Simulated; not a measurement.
## Al2H2 (H-bridged), singlet: the ladder up to full CI

Geometry: a point of a stretch scan, not a stationary point.

```xyz
4

Al    0.0000    0.1167    1.2208
Al    0.0000    0.0049   -1.4108
H     0.0000   -2.0081    5.0738
H     0.0000   -1.2469    0.0109
```

Basis 6-31G. Only valence electrons are correlated (noble-gas cores frozen), which leaves 8 electrons in 20 orbitals. R marks a restricted (for open shells ROHF) determinant, U an unrestricted one. Active spaces: valence = (8e, 10o) chosen from the atoms' valence shells; pair = (2e, 2o) about the gap.

Full CI is exact within this basis and frozen core; it isn't the basis-set limit. The frozen core follows each run's orbitals, which can shift R against U totals by a few meV.

Unrestricted rows (U) aren't spin-pure: their determinants' ⟨S²⟩ exceeds S(S+1) by up to 1.05, so they mix in states of higher spin.

The UHF ⟨S²⟩ is 1.055, the T1 diagnostic (RCCSD) is 0.1310 and the largest doubles amplitude (RCCSD) is 0.891.

```csv
level,E − E(full CI) (kJ/mol),share of correlation (%),wall time
RHF,535.5,0.00,–
UHF,230.4,56.98,–
RMP2,224.6,58.06,–
UMP2,84.0,84.32,–
CISD,116.8,78.19,0.93 s
RCCSD*,29.0,94.58,–
UCCSD,9.0,98.32,–
RCCSD(T)*,-20.3,103.79,2 s
UCCSD(T),3.8,99.29,6.5 s
BCCD(T)*,-4.9,100.92,2 s
RCCSDT*,0.8,99.86,–
UCCSDT,1.6,99.70,–
RCCSDT(Q)*,0.7,99.86,3.2 s
UCCSDT(Q),1.1,99.80,11 s
RCCSDTQ*,0.0,100.00,18 s
CASSCF (pair space),243.8,54.47,–
NEVPT2 (pair space),76.5,85.72,0.96 s
MRCISD (pair space),22.8,95.75,–
MRCISD+Q (pair space),-3.4,100.63,1.1 s
CASSCF (valence space)†,55.9,–,–
NEVPT2 (valence space)†,18.0,–,6 s
MRCISD (valence space)†,3.6,–,–
MRCISD+Q (valence space)†,2.4,–,8.5 s
```

An asterisk marks runs whose energy the program itself flagged as in doubt. A dagger marks rows that describe another state than the reference (another or a broken symmetry, a higher spin or other natural occupations), so the difference isn't the method's error.

The correlation energy at full CI, counted from RHF, is -5.550 eV. That run took 2.2 min on 1 thread of Arm Neoverse V1, shared host over 11,765,097 determinants.

Times hold each run's SCF and search for its determinant on a shared host, so for small cases they say little of a method's own cost; they ran on 1 thread of Arm Neoverse V1.

More than 5 meV below full CI, which no variational method can be: RCCSD(T), BCCD(T), MRCISD+Q (pair space).

The full-CI state has the irrep A' of Cs, in the program's axes.

Natural occupations of full CI about the gap: 1.965 1.911 1.880 1.145 0.847 0.058 0.053 0.044 0.038 0.029; effectively unpaired electrons, Σ n²(2−n)², 2.04. No single determinant describes this state well, so single-reference rows can miss without a flag.
